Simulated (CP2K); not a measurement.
**MNDOD run of Si2NH6 (SMILES N[SiH][SiH3])**

What is the energy difference between two shapes of Si2NH6 at MNDOD? 

The calculation is run with CP2K 2026.2.

2 further runs of the same task are left out: 1 that didn't finish, 1 set aside as unsound or not needed.

### Step 1. The system as given

Si2NH6: 9 atoms, total charge 0, spin state doublet. As SMILES, `N[SiH][SiH3]`. The coordinates come from a PBE0-D4/def2-TZVP relaxation. This is one conformer, not always the lowest.

Bond lengths: N1–Si2 1.725 Å, Si2–Si3 2.338 Å, N1–H4 1.007 Å, N1–H5 1.007 Å, Si2–H6 1.494 Å, Si3–H7 1.491 Å, Si3–H8 1.490 Å, Si3–H9 1.488 Å. Some angles: N1–Si2–Si3 110.8°, N1–Si2–H6 105.7°, Si3–Si2–H6 112.7°, Si2–N1–H4 121.0°, Si2–N1–H5 120.5°, Si2–Si3–H7 114.8°, Si2–Si3–H8 108.4°, Si2–Si3–H9 108.6°, H4–N1–H5 111.4°, H7–Si3–H8 107.8°.

### Step 2. The energy at MNDOD

Input file job.inp:

```
&GLOBAL
  PROJECT job
  RUN_TYPE ENERGY
  PRINT_LEVEL MEDIUM
&END GLOBAL
&FORCE_EVAL
  METHOD QUICKSTEP
  &DFT
    CHARGE 0
    MULTIPLICITY 2
    UKS T
    &QS
      METHOD MNDOD
      EPS_DEFAULT 1.0E-10
      &SE
        &COULOMB
          CUTOFF [angstrom] 50
          RC_RANGE [angstrom] 0
        &END COULOMB
        &EXCHANGE
          CUTOFF [angstrom] 50
          RC_RANGE [angstrom] 0
        &END EXCHANGE
      &END SE
    &END QS
    &POISSON
      PERIODIC NONE
      POISSON_SOLVER ANALYTIC
    &END POISSON
    &SCF
      SCF_GUESS ATOMIC
      EPS_SCF 1.0E-07
      MAX_SCF 100
      ADDED_MOS 8
      &DIAGONALIZATION
        ALGORITHM STANDARD
      &END DIAGONALIZATION
      &MIXING
        METHOD DIRECT_P_MIXING
        ALPHA 0.4
      &END MIXING
    &END SCF
    &PRINT
      &MOMENTS
        PERIODIC F
        REFERENCE COM
        MAX_MOMENT 1
      &END MOMENTS
      &MO ON
        ENERGIES T
        OCCUPATION_NUMBERS T
        NDIGITS 6
        &EACH
          QS_SCF 0
        &END EACH
        ADD_LAST NUMERIC
      &END MO
      &HIRSHFELD OFF
      &END HIRSHFELD
    &END PRINT
  &END DFT
  &SUBSYS
    &CELL
      ABC [angstrom] 15.3 16.3 16.4
      PERIODIC NONE
    &END CELL
    &COORD
      SCALED T
      N    0.42869281   0.55507669   0.39914939
      Si   0.45401961   0.55886810   0.50160061
      Si   0.52201961   0.43745092   0.54328354
      H    0.39231373   0.50903988   0.37619817
      H    0.42079739   0.60716258   0.36691159
      H    0.51115686   0.63248773   0.51192378
      H    0.60768627   0.42046319   0.50332622
      H    0.46252941   0.36751227   0.52482622
      H    0.53545098   0.44083129   0.63308841
    &END COORD
  &END SUBSYS
&END FORCE_EVAL
```

Started as:

```console
OMP_NUM_THREADS=1 cp2k.psmp -i job.inp -o job.out
```

What it wrote, cut to the lines that bear on the results:

```text
CP2K| version string:                                       CP2K version 2026.2
[...]
 GLOBAL| Method name                                                        CP2K
[...]
 GLOBAL| Run type                                                         ENERGY
[...]
                             - Atoms:                                          9
[...]
                             - Spherical basis functions:                     28
[...]
 Number of electrons:                                                         10
[...]
     1 P_Mix/Diag. 0.40E+00    0.0     0.41714020       -12.1962064909 -1.22E+01
[...]
    26 DIIS/Diag.  0.44E-07    0.0     0.00000004       -17.0411739998 -1.07E-13
  *** SCF run converged in    26 steps ***
  Core-core repulsion energy [eV]:                            836.23214713405946
  Core Hamiltonian energy [eV]:                              -706.22542788409214
  Two-electron integral energy [eV]:                        -1187.44129264863295
  Electronic energy [eV]:                                   -1299.94607420840862
  Total energy [eV]:                                         -463.71392707434916
  Atomic reference energy [eV]:                               465.48426484346743
  Heat of formation [kcal/mol]:                                40.82496203792353
[...]
 SE_DIPOLE| Moment [Debye]          1.79887272      -0.68700730       1.48998000
 SE_DIPOLE| Derivative [a.u.]       0.00000000       0.00000000       0.00000000
 ENERGY| Total FORCE_EVAL ( QS ) energy [hartree]            -17.041173999778852
[...]
```

Wall time 0.99 s (1 thread of Intel Xeon 6975P-C (Granite Rapids), shared host); peak memory 0.19 GiB.

### Step 3. The distorted shape, same level

Input file calc.inp:

```
&GLOBAL
 PROJECT_NAME calc
 RUN_TYPE ENERGY
 PRINT_LEVEL MEDIUM
&END GLOBAL

&FORCE_EVAL
 METHOD Quickstep
 &DFT
  CHARGE 0
  MULTIPLICITY 2
  UKS T
  &QS
   METHOD MNDOD
   EPS_DEFAULT 1.0E-10
   &SE
    &COULOMB
     CUTOFF [angstrom] 50
     RC_RANGE [angstrom] 0
    &END COULOMB
    &EXCHANGE
     CUTOFF [angstrom] 50
     RC_RANGE [angstrom] 0
    &END EXCHANGE
   &END SE
  &END QS
  # cluster boundary conditions
  &POISSON
   PERIODIC NONE
   POISSON_SOLVER ANALYTIC
  &END POISSON
  &SCF
   SCF_GUESS ATOMIC
   EPS_SCF 1.0E-07
   MAX_SCF 100
   ADDED_MOS 8
   &DIAGONALIZATION
    ALGORITHM STANDARD
   &END DIAGONALIZATION
   &MIXING
    METHOD DIRECT_P_MIXING
    ALPHA 0.4
   &END MIXING
  &END SCF
  &PRINT
   &MOMENTS
    PERIODIC F
    REFERENCE COM
    MAX_MOMENT 1
   &END MOMENTS
   &MO ON
    ENERGIES T
    OCCUPATION_NUMBERS T
    NDIGITS 6
    &EACH
     QS_SCF 0
    &END EACH
    ADD_LAST NUMERIC
   &END MO
   &HIRSHFELD OFF
   &END HIRSHFELD
  &END PRINT
 &END DFT
 &SUBSYS
  # box in angstrom
  &CELL
   ABC [angstrom] 15.4 16.3 16.4
   PERIODIC NONE
  &END CELL
  &COORD
   SCALED T
   N    0.43200143   0.55560221   0.41476098
   Si   0.45466909   0.55797294   0.50814695
   Si   0.51809987   0.44321736   0.54992787
   H    0.38896078   0.51332178   0.38329738
   H    0.41806578   0.61103571   0.36448537
   H    0.51274805   0.63183196   0.52036591
   H    0.61103922   0.42840245   0.50552098
   H    0.46219870   0.36816804   0.52977628
   H    0.52447838   0.43654859   0.63551463
  &END COORD
 &END SUBSYS
&END FORCE_EVAL
```

Started as:

```console
OMP_NUM_THREADS=1 cp2k.psmp -i calc.inp -o calc.out
```

What it wrote, cut to the lines that bear on the results:

```text
CP2K| version string:                                       CP2K version 2026.2
[...]
 GLOBAL| Method name                                                        CP2K
[...]
 GLOBAL| Run type                                                         ENERGY
[...]
                             - Atoms:                                          9
[...]
                             - Spherical basis functions:                     28
[...]
 Number of electrons:                                                         10
[...]
     1 P_Mix/Diag. 0.40E+00    0.0     0.41700762       -12.2181145079 -1.22E+01
[...]
    25 DIIS/Diag.  0.48E-07    0.0     0.00000008       -16.9658208962 -1.88E-13
  *** SCF run converged in    25 steps ***
  Core-core repulsion energy [eV]:                            846.51935454443674
  Core Hamiltonian energy [eV]:                              -704.79475891719164
  Two-electron integral energy [eV]:                        -1206.77612095123845
  Electronic energy [eV]:                                   -1308.18281939281087
  Total energy [eV]:                                         -461.66346484837413
  Atomic reference energy [eV]:                               465.48426484346743
  Heat of formation [kcal/mol]:                                88.10974802388759
[...]
 SE_DIPOLE| Moment [Debye]          2.31481831      -1.36017146       2.56781450
 SE_DIPOLE| Derivative [a.u.]       0.00000000       0.00000000       0.00000000
 ENERGY| Total FORCE_EVAL ( QS ) energy [hartree]            -16.965820896210730
[...]
```

Wall time 0.97 s (1 thread of Intel Xeon 6975P-C (Granite Rapids), shared host); peak memory 0.19 GiB.

### Step 4. Outcome

At MNDOD:

| quantity | value |
| --- | --- |
| first shape: total energy | -17.04117 Eh |
| first shape: dipole moment | 2.43 D |
| first shape: HOMO energy (highest over α and β) | -8.24 eV |
| first shape: LUMO energy (lowest over α and β) | -0.70 eV |
| first shape: heat of formation | 40.8 kcal/mol |
| distorted shape: total energy | -16.96582 Eh |
| distorted shape: dipole moment | 3.72 D |
| distorted shape: HOMO energy (highest over α and β) | -7.95 eV |
| distorted shape: LUMO energy (lowest over α and β) | -0.38 eV |
| distorted shape: heat of formation | 88.1 kcal/mol |
| energy change with the atoms displaced | 2.050 eV |

In words: With the atoms displaced the energy rises by 2.05 eV (198 kJ/mol). The first shape isn't relaxed at this level, so the change isn't measured from a minimum.
